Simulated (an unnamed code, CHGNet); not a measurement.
**How the lattice constant a of HgS (P3₂21, No. 154) moves with the method**

```
level (code)            value (Å)
----------------------  ---------
CHGNet 0.3.0                4.498
LDA (unnamed code)                4.036
PBE (unnamed code)                4.464
PBE+SOC (unnamed code)            4.487
PBEsol+SOC (unnamed code)         4.139
revPBE (unnamed code)             5.789
RPBE (unnamed code)               5.658
PBE-D3(BJ) (unnamed code)         4.162
PBE-D4 (unnamed code)             4.166
PBEsol-D3(BJ) (unnamed code)      4.010
HSE06 (unnamed code)              4.406
```

Density-functional levels without +SOC have no spin–orbit coupling. CHGNet 0.3.0, PBE, PBE+SOC, revPBE, RPBE, HSE06: the cell's volume is over a tenth larger than that of the published cinnabar cell. Cinnabar is built of helical chains that bind each other weakly, and these density functionals have no dispersion term. Cutoffs and k meshes differ between the levels. The unnamed code's density-functional and Hartree–Fock values are scalar-relativistic unless marked +SOC, with PAW data made under PBE.

Machine-learned potentials (CHGNet 0.3.0) are trained on DFT data: a solid inside that data is no test of them.

The unnamed code is a quantum-chemistry and plane-wave program.
